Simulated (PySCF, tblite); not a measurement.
# C4H9N: changes of charge, part 3 of 3

tblite 0.8.0 and PySCF 2.14.0. Atoms count from 0. The steps go on from the part before.

### 18 Single point (C4H9N+ (doublet)): PBE0-D3(BJ)/ma-def2-TZVP

Geometry: PBE0-D3(BJ)/def2-SVP, that of another charge or spin state.

Job settings and geometry (Å):

```
{"job": {"kind": "sp", "xc": "PBE0", "basis": "ma-def2-TZVP", "d3": "d3bj", "grid": 2, "scf": {"damp": 0.5}}, "charge": 1, "multiplicity": 2}
C     -0.989932     1.190881    -0.056790
C     -0.050594     0.011109    -0.078722
C      1.333770     0.288575     0.454747
C     -0.592800    -1.362036     0.052549
N     -0.183292    -0.849481    -1.249204
H     -1.159612     1.543273     0.973000
H     -1.957302     0.919976    -0.501435
H     -0.573160     2.028110    -0.639631
H      1.962885    -0.614810     0.430617
H      1.832204     1.068482    -0.144224
H      1.294519     0.644103     1.496557
H     -1.670041    -1.518623     0.179192
H      0.031838    -2.112514     0.551385
H      0.723122    -1.235182    -1.511860
```

What it wrote:

```text
damping 0.50 in the first 6 cycles
final grid: 104176 points
cycle   1  E = -212.0124137222  dE =  8.345e-01  |g| = 2.781e-01  |ddm| = 1.871e+00
cycle   2  E = -212.0470671348  dE = -3.465e-02  |g| = 9.275e-02  |ddm| = 3.473e-01
cycle   3  E = -212.0512128419  dE = -4.146e-03  |g| = 5.694e-02  |ddm| = 1.067e-01
cycle   4  E = -212.0524947256  dE = -1.282e-03  |g| = 2.758e-02  |ddm| = 7.671e-02
cycle   5  E = -212.0529713944  dE = -4.767e-04  |g| = 1.976e-02  |ddm| = 3.476e-02
cycle   6  E = -212.0530272885  dE = -5.589e-05  |g| = 2.326e-02  |ddm| = 5.044e-02
cycle   7  E = -212.0523286501  dE =  6.986e-04  |g| = 4.962e-02  |ddm| = 4.872e-02
cycle   8  E = -212.0533540553  dE = -1.025e-03  |g| = 4.319e-03  |ddm| = 3.108e-02
cycle   9  E = -212.0533839046  dE = -2.985e-05  |g| = 1.433e-03  |ddm| = 1.426e-02
cycle  10  E = -212.0533864063  dE = -2.502e-06  |g| = 8.228e-04  |ddm| = 2.923e-03
cycle  11  E = -212.0533876454  dE = -1.239e-06  |g| = 2.094e-04  |ddm| = 2.977e-03
cycle  12  E = -212.0533877210  dE = -7.555e-08  |g| = 6.005e-05  |ddm| = 8.182e-04
cycle  13  E = -212.0533877248  dE = -3.849e-09  |g| = 3.181e-05  |ddm| = 1.338e-04
converged SCF energy = -212.0533877248
```

Run time: 60 s. Hardware: 1 thread of Intel Xeon Platinum 8259CL at 2.50GHz, shared host; peak memory 0.88 GiB.

### 19 Single point (C4H9N): PBE0-D3(BJ)/ma-def2-TZVP

Geometry: PBE0-D3(BJ)/def2-SVP, that of another charge or spin state.

Job settings and geometry (Å):

```
{"job": {"kind": "sp", "xc": "PBE0", "basis": "ma-def2-TZVP", "d3": "d3bj", "grid": 2, "scf": {"damp": 0.5}}, "charge": 0, "multiplicity": 1}
C     -1.010039     1.144666    -0.057351
C      0.034273     0.066814    -0.110784
C      1.375400     0.357661     0.470371
C     -0.654502    -1.437514    -0.025428
N     -0.035506    -0.896206    -1.140274
H     -1.217597     1.425690     0.984038
H     -1.942185     0.858406    -0.560385
H     -0.594791     2.028264    -0.570415
H      2.043975    -0.513719     0.459715
H      1.854288     1.182312    -0.084574
H      1.255638     0.704047     1.509093
H     -1.728910    -1.273809     0.112694
H     -0.215035    -2.327000     0.440395
H      0.821995    -1.328635    -1.499793
```

What it wrote:

```text
damping 0.50 in the first 6 cycles
final grid: 104176 points
cycle   1  E = -212.3161745965  dE =  5.393e-01  |g| = 4.058e-01  |ddm| = 2.752e+00
cycle   2  E = -212.3568474539  dE = -4.067e-02  |g| = 1.004e-01  |ddm| = 8.784e-01
cycle   3  E = -212.3584524392  dE = -1.605e-03  |g| = 3.772e-02  |ddm| = 9.519e-02
cycle   4  E = -212.3587361166  dE = -2.837e-04  |g| = 1.895e-02  |ddm| = 9.338e-02
cycle   5  E = -212.3588060175  dE = -6.990e-05  |g| = 9.380e-03  |ddm| = 2.634e-02
cycle   6  E = -212.3588329005  dE = -2.688e-05  |g| = 1.475e-03  |ddm| = 3.463e-02
cycle   7  E = -212.3588328798  dE =  2.068e-08  |g| = 1.772e-03  |ddm| = 7.875e-03
cycle   8  E = -212.3588335141  dE = -6.342e-07  |g| = 2.256e-04  |ddm| = 4.472e-03
cycle   9  E = -212.3588335252  dE = -1.114e-08  |g| = 3.160e-05  |ddm| = 5.112e-04
cycle  10  E = -212.3588335254  dE = -1.463e-10  |g| = 1.965e-05  |ddm| = 8.739e-05
converged SCF energy = -212.3588335254
```

Wall time 28 s (1 thread of Intel Xeon Platinum 8259CL at 2.50GHz, shared host); peak memory 0.8 GiB.

### 20 Single point (C₄H₉N+ (doublet), CC1(C)C[NH+]1): PBE0-D3(BJ)/ma-def2-TZVP

Geometry: PBE0-D3(BJ)/def2-SVP.

Settings changed since step 19:

```diff
@@ -1,2 +1,2 @@
-{"job": {"kind": "sp", "xc": "PBE0", "basis": "ma-def2-TZVP", "d3": "d3bj", "grid": 2, "scf": {"damp": 0.5}}, "charge": 0, "multiplicity": 1}
+{"job": {"kind": "sp", "xc": "PBE0", "basis": "ma-def2-TZVP", "d3": "d3bj", "grid": 2, "scf": {"damp": 0.5}}, "charge": 1, "multiplicity": 2}
 C     -1.010039     1.144666    -0.057351
```

What it wrote:

```text
damping 0.50 in the first 6 cycles
final grid: 104176 points
cycle   1  E = -212.0361327360  dE =  8.194e-01  |g| = 2.713e-01  |ddm| = 1.891e+00
cycle   2  E = -212.0710899987  dE = -3.496e-02  |g| = 7.082e-02  |ddm| = 3.218e-01
cycle   3  E = -212.0735787068  dE = -2.489e-03  |g| = 3.367e-02  |ddm| = 8.131e-02
cycle   4  E = -212.0741860940  dE = -6.074e-04  |g| = 1.848e-02  |ddm| = 5.075e-02
cycle   5  E = -212.0743963767  dE = -2.103e-04  |g| = 1.121e-02  |ddm| = 2.611e-02
cycle   6  E = -212.0745242621  dE = -1.279e-04  |g| = 3.194e-03  |ddm| = 3.177e-02
cycle   7  E = -212.0745396858  dE = -1.542e-05  |g| = 3.665e-03  |ddm| = 8.168e-03
cycle   8  E = -212.0745454375  dE = -5.752e-06  |g| = 1.080e-03  |ddm| = 3.228e-03
cycle   9  E = -212.0745492704  dE = -3.833e-06  |g| = 4.978e-04  |ddm| = 4.894e-03
cycle  10  E = -212.0745495588  dE = -2.884e-07  |g| = 2.335e-04  |ddm| = 1.304e-03
cycle  11  E = -212.0745495999  dE = -4.106e-08  |g| = 7.280e-05  |ddm| = 3.736e-04
cycle  12  E = -212.0745496045  dE = -4.596e-09  |g| = 2.384e-05  |ddm| = 1.473e-04
converged SCF energy = -212.0745496045
```

Wall time 53 s (1 thread of Intel Xeon Platinum 8259CL at 2.50GHz, shared host); peak memory 0.8 GiB.

### 21 Single point (C₄H₉N): PBE0-D3(BJ)/ma-def2-TZVP in dichloromethane

Geometry: PBE0-D3(BJ)/def2-SVP.

Job settings and geometry (Å):

```
{"job": {"kind": "sp", "xc": "PBE0", "basis": "ma-def2-TZVP", "d3": "d3bj", "grid": 2, "solvent": "dichloromethane", "scf": {"damp": 0.5}}, "charge": 0, "multiplicity": 1}
C     -0.989932     1.190881    -0.056790
C     -0.050594     0.011109    -0.078722
C      1.333770     0.288575     0.454747
C     -0.592800    -1.362036     0.052549
N     -0.183292    -0.849481    -1.249204
H     -1.159612     1.543273     0.973000
H     -1.957302     0.919976    -0.501435
H     -0.573160     2.028110    -0.639631
H      1.962885    -0.614810     0.430617
H      1.832204     1.068482    -0.144224
H      1.294519     0.644103     1.496557
H     -1.670041    -1.518623     0.179192
H      0.031838    -2.112514     0.551385
H      0.723122    -1.235182    -1.511860
```

What it wrote:

```text
damping 0.50 in the first 6 cycles
final grid: 104176 points
cycle   1  E = -212.3586247291  dE =  4.886e-01  |g| = 3.760e-01  |ddm| = 2.662e+00
cycle   2  E = -212.3937006340  dE = -3.508e-02  |g| = 9.394e-02  |ddm| = 3.435e-01
cycle   3  E = -212.3951015090  dE = -1.401e-03  |g| = 3.744e-02  |ddm| = 8.031e-02
cycle   4  E = -212.3953810872  dE = -2.796e-04  |g| = 1.897e-02  |ddm| = 3.799e-02
cycle   5  E = -212.3954543720  dE = -7.328e-05  |g| = 9.504e-03  |ddm| = 2.256e-02
cycle   6  E = -212.3954840640  dE = -2.969e-05  |g| = 1.549e-03  |ddm| = 2.601e-02
cycle   7  E = -212.3954841966  dE = -1.326e-07  |g| = 1.797e-03  |ddm| = 6.513e-03
cycle   8  E = -212.3954848440  dE = -6.474e-07  |g| = 3.128e-04  |ddm| = 1.717e-03
cycle   9  E = -212.3954848675  dE = -2.348e-08  |g| = 4.238e-05  |ddm| = 7.259e-04
cycle  10  E = -212.3954848679  dE = -4.048e-10  |g| = 2.217e-05  |ddm| = 1.519e-04
converged SCF energy = -212.3954848679
```

Wall time 24 s (1 thread of Intel Xeon Platinum 8259CL at 2.50GHz, shared host); peak memory 0.76 GiB.

### 22 Single point (C4H9N+ (doublet), CC1(C)C[NH+]1): PBE0-D3(BJ)/ma-def2-TZVP in dichloromethane

Geometry: PBE0-D3(BJ)/def2-SVP.

Job settings and geometry (Å):

```
{"job": {"kind": "sp", "xc": "PBE0", "basis": "ma-def2-TZVP", "d3": "d3bj", "grid": 2, "solvent": "dichloromethane", "scf": {"damp": 0.5}}, "charge": 1, "multiplicity": 2}
C     -1.010039     1.144666    -0.057351
C      0.034273     0.066814    -0.110784
C      1.375400     0.357661     0.470371
C     -0.654502    -1.437514    -0.025428
N     -0.035506    -0.896206    -1.140274
H     -1.217597     1.425690     0.984038
H     -1.942185     0.858406    -0.560385
H     -0.594791     2.028264    -0.570415
H      2.043975    -0.513719     0.459715
H      1.854288     1.182312    -0.084574
H      1.255638     0.704047     1.509093
H     -1.728910    -1.273809     0.112694
H     -0.215035    -2.327000     0.440395
H      0.821995    -1.328635    -1.499793
```

What it wrote:

```text
damping 0.50 in the first 6 cycles
final grid: 104176 points
cycle   1  E = -212.1253137767  dE =  7.305e-01  |g| = 2.610e-01  |ddm| = 1.886e+00
cycle   2  E = -212.1568117585  dE = -3.150e-02  |g| = 6.656e-02  |ddm| = 2.397e-01
cycle   3  E = -212.1589454731  dE = -2.134e-03  |g| = 3.273e-02  |ddm| = 6.244e-02
cycle   4  E = -212.1595161926  dE = -5.707e-04  |g| = 1.846e-02  |ddm| = 3.807e-02
cycle   5  E = -212.1597225378  dE = -2.063e-04  |g| = 1.113e-02  |ddm| = 2.140e-02
cycle   6  E = -212.1598545801  dE = -1.320e-04  |g| = 3.212e-03  |ddm| = 2.611e-02
cycle   7  E = -212.1598750853  dE = -2.051e-05  |g| = 2.075e-03  |ddm| = 7.876e-03
cycle   8  E = -212.1598800550  dE = -4.970e-06  |g| = 1.829e-03  |ddm| = 4.610e-03
cycle   9  E = -212.1598833054  dE = -3.250e-06  |g| = 5.656e-04  |ddm| = 2.758e-03
cycle  10  E = -212.1598837329  dE = -4.275e-07  |g| = 1.724e-04  |ddm| = 1.506e-03
cycle  11  E = -212.1598837556  dE = -2.273e-08  |g| = 7.716e-05  |ddm| = 2.525e-04
cycle  12  E = -212.1598837603  dE = -4.697e-09  |g| = 1.790e-05  |ddm| = 1.197e-04
converged SCF energy = -212.1598837603
```

Run time: 44 s. Hardware: 1 thread of Intel Xeon Platinum 8259CL at 2.50GHz, shared host; peak memory 0.81 GiB.

### 23 Changes of charge: PBE0-D3(BJ)/ma-def2-TZVP

This step combines the energies above: geometries from PBE0-D3(BJ)/def2-SVP, zero-point and thermal terms from PBE0-D3(BJ)/def2-SVP.

Job settings and geometry (Å):

```
{"job": {"kind": "rx", "dirs": [1], "geom": {"xc": "PBE0", "basis": "def2-SVP", "d3": "d3bj", "grid": 1}, "hess": 1, "level": {"xc": "PBE0", "basis": "ma-def2-TZVP", "d3": "d3bj", "scf": {"damp": 0.5}, "solvents": ["dichloromethane"]}}, "charge": 0, "multiplicity": 1}
C     -0.989932     1.190881    -0.056790
C     -0.050594     0.011109    -0.078722
C      1.333770     0.288575     0.454747
C     -0.592800    -1.362036     0.052549
N     -0.183292    -0.849481    -1.249204
H     -1.159612     1.543273     0.973000
H     -1.957302     0.919976    -0.501435
H     -0.573160     2.028110    -0.639631
H      1.962885    -0.614810     0.430617
H      1.832204     1.068482    -0.144224
H      1.294519     0.644103     1.496557
H     -1.670041    -1.518623     0.179192
H      0.031838    -2.112514     0.551385
H      0.723122    -1.235182    -1.511860
```

Output (the driver's rows laid out field by field):

```text
ionisation and electron attachment, PBE0-D3(BJ)/ma-def2-TZVP // PBE0-D3(BJ)/def2-SVP

row 1
  change                  oxidation
  charge                  1
  multiplicity            2
  vertical_ev             9.1412
  vertical_s2             0.754
  formula                 C4H9N
  smiles                  CC1(C)C[NH+]1
  kept                    yes
  pieces                  1
  point_group             C1
  adiabatic_electronic_ev 8.5654
  adiabatic_ev            8.5121
  free_energy_ev          8.4831
  s2                      0.754
  bonds_moved             1 3 1.482 1.657; 3 4 1.458 1.385; 1 4 1.459 1.411; 1 2 1.509 1.49
  spin_on                 4 N 0.505; 3 C 0.241; 1 C 0.168
  charge_moved            4 N 0.305; 1 C 0.099; 3 C 0.093; 11 H 0.08
  vertical_back_ev        7.7358
  relaxation_parent_ev    0.8296
  relaxation_ion_ev       0.5758
  reorganisation_ev       1.4054
  solution                solvent dichloromethane, absolute_potential_v 6.3287, solvation_parent_kj -16.18, solvation_ion_kj -224.04
```

Run time: 3.9 min. Hardware: 1 thread of Intel Xeon Platinum 8259CL at 2.50GHz, shared host; peak memory 0.81 GiB.

Energy taken up on oxidation, or given off on reduction (eV; adiabatic with zero-point energy):

| change | product | vertical | adiabatic | free energy | reorganisation | ⟨S²⟩ |
| --- | --- | --- | --- | --- | --- | --- |
| oxidation (multiplicity 2) | CC1(C)C[NH+]1 | 9.14 | 8.51 | 8.48 | 1.41 | 0.75 |

On oxidation to multiplicity 2 charge changes most on N4 (+0.30 e), C1 (+0.10 e), C3 (+0.09 e); the spin sits on N4 (0.51), C3 (0.24), C1 (0.17); the bond C1–C3 goes from 1.482 to 1.657 Å; the absolute potential is 6.33 V in dichloromethane.

### 24 Summary of results

This closing draws on all 3 parts.

```
                                     quantity                                value
    strongest single infrared mode (GFN2-xTB)                 3026 cm⁻¹, 69 km/mol
                 zero-point energy (GFN2-xTB)                        77.9 kcal/mol
                                  point group                                   C1
         rotational constants (main isotopes)                 6.40, 5.41, 3.89 GHz
ionisation energy (wB97X-D3(BJ)/ma-def2-TZVP)  vertical 9.32 eV, adiabatic 8.70 eV
 ionisation energy (PBE0-D3(BJ)/ma-def2-TZVP)  vertical 9.14 eV, adiabatic 8.51 eV
```

What this shows: All 36 modes are real, so the xTB geometry is a minimum. Unscaled tight-binding wavenumbers are off by several per cent, some by more. Its intensities can rank the bands wrongly. Relaxing lowered the energy by 0.043 eV in 3 steps; the close pair that moved most is C3–H11, from 1.082 to 1.096 Å (PBE0/def2-SVP). At wB97X-D3(BJ)/ma-def2-TZVP, relaxation with the zero-point term after oxidation moves the energy taken up from 9.32 eV (vertical) to 8.70 eV (adiabatic, with zero-point energy).
